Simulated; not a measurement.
Results of PBEsol (plane waves, PAW) for rock-salt MgSe.

Settings: plane-wave cutoff 520 eV, 10×10×10 k mesh, Fermi–Dirac smearing 0.01 eV, scalar-relativistic PAW data made under PBE.

The cell has the measured lattice: a = b = c = 5.4600 Å, α = β = γ = 90.00°.

Q: What does this level give for the band gap, smallest direct gap on the k points sampled and width of the whole s-p valence band?

A: 
- band gap = 1.77 eV (indirect)
- smallest direct gap on the k points sampled = 2.47 eV
- width of the whole s-p valence band = 12.95 eV

Note: cell and atoms aren't relaxed at this level (pressure -0.4 GPa).

Spin–orbit coupling is not included.

The computed numbers hold no vibrational or temperature effects.

The result took around 9 core-seconds (rough).

The program is a code for electronic structure.
